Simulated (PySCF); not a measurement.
Match each property card to its molecule.

Structures:
1. `C/C=C\CB(OC)OC`
2. `O=[N+]([O-])c1ccccc1`
3. `C=[Si]` [singlet]

Card P (geometry PBE0-D3(BJ)/def2-SVP):
* Rotational constants A, B, C: 2.059, 0.949, 0.749 GHz
* Static isotropic polarisability (wB97X-D/def2-SVPD): 95.6 au
* Lowest triplet excitation (Tamm–Dancoff) (TDA wB97X-D/def2-SVPD): 4.28 eV
* HOMO energy (wB97X-D/def2-SVPD): -8.38 eV
* Isotropic shieldings of nuclei other than C and H, by class (GIAO B3LYP/pcSseg-1): 68 (1 B), 224 (2 O) ppm
* Strongest line among the 10 lowest singlet transitions (TDDFT wB97X-D/def2-SVPD): S2 at 6.98 eV (178 nm, f = 0.400)
* Core binding energies (ΔSCF SCAN, pcX-2 on the ionised atom, pcseg-1 elsewhere, spin-free X2C): B1s 196.5, C1s 289.6, C1s 289.7, C1s 290.0, C1s 290.4, C1s 292.0 (×2), O1s 538.2 (×2) eV

Card Q (geometry PBE0-D3(BJ)/def2-TZVP):
- Rotational constants A, B, C: 303.440, 16.575, 15.717 GHz
- Static isotropic polarisability (CAM-B3LYP/aug-cc-pVTZ): 47.3 au
- 13C chemical shifts (computed TMS as zero) by class (GIAO PBE0/pcSseg-2): 134.4 (1 C) ppm
- Point group: C2v
- Dipole moment (CAM-B3LYP/aug-cc-pVTZ): 0.28 D

Card R (geometry PBE0-D3(BJ)/def2-SVP):
* Rotational constants A, B, C: 3.998, 1.294, 0.978 GHz
* Static isotropic polarisability (wB97X-D/def2-SVPD): 84.8 au
* HOMO energy (wB97X-D/def2-SVPD): -9.94 eV
* Largest of the computed one-bond spin–spin couplings (means over like bonds) (B3LYP/pcJ-1, spin–dipole term left out): 13C–1H +177.7 (×2), 13C–1H +171.6 (×2), 13C–1H +169.0 Hz
* Isotropic shieldings of nuclei other than C and H, by class (GIAO KT3/pcSseg-1): -93 (1 N), -238 (2 O) ppm

All species are isolated and taken at one optimised geometry, non-relativistic unless stated. Electronic properties by PySCF. NMR classes are plain means over equivalent atoms (diastereotopic ones count apart unless rotation or inversion swaps them), as if these changed places fast.

**Question.** Which card belongs to which structure?

**Answer.** P = 1, Q = 3, R = 2. What ties each card to its structure:
- 1 (card P), C6H13BO2, monoisotopic mass 128.1 u, 9 heavy atoms: core lines of B, C and O; an asymmetric top with C = 0.749 GHz, the lowest such constant on the cards; polarisability 95.6 au for 70 electrons.
- 2 (card R), C6H5NO2, monoisotopic mass 123.0 u, 9 heavy atoms: an asymmetric top with C = 0.978 GHz; polarisability 84.8 au for 64 electrons.
- 3 (card Q), CH2Si, monoisotopic mass 42.0 u, 2 heavy atoms: 1 C in 1 class; an asymmetric top with C = 15.717 GHz, the highest such constant on the cards; polarisability 47.3 au for 22 electrons; dipole 0.28 D.

Time and hardware: 11 timed runs behind this (inputs of 4 to 22 atoms) took 3.4 s to 3.6 min of wall time each (median 53 s), on one thread of Arm Neoverse V1 or Intel Xeon 6975P-C. For example: TDDFT CAM-B3LYP/aug-cc-pVTZ (4 atoms), 3.4 s; PBE0/pcSseg-2 NMR shielding (4 atoms), 3.6 s; B3LYP/pcSseg-1 NMR shielding (22 atoms), 28 s; KT3/pcSseg-1 NMR shielding (14 atoms), 34 s; PBE0-D3(BJ)/def2-SVP geometry optimisation (2 runs, 14 to 22 atoms), 2.1 to 2.8 min each; TDDFT wB97X-D/def2-SVPD (2 runs, 14 to 22 atoms), 3 to 3.6 min each. Each time covers all that its run computed. The hosts were shared with other jobs, which can slow a run.
